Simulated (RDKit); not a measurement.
Input for RDKit: UFF on CHN (SMILES C#N).

```python
from rdkit import Chem
from rdkit.Chem import AllChem, rdDetermineBonds

blocks = [
'''3

C    -1.24173655    1.04102897    0.17973314
N    -1.98824096    1.38178261   -0.62158182
H    -0.54110061    0.72179297    0.93158787
''',
]
mol = None
for b in blocks:
    f = Chem.MolFromXYZBlock(b)
    rdDetermineBonds.DetermineBonds(f, charge=0)
    mol = f if mol is None else Chem.CombineMols(mol, f)
Chem.SanitizeMol(mol)
print(Chem.MolToSmiles(Chem.RemoveHs(mol)))
ff = AllChem.UFFGetMoleculeForceField(mol, vdwThresh=100.0, ignoreInterfragInteractions=False)
e = ff.CalcEnergy()
print(f'UFF energy {e:.6f} kcal/mol')
```

It printed:

```
C#N
UFF energy 0.228128 kcal/mol
```

The run finished.

Cost: very roughly 0.020 core-seconds.
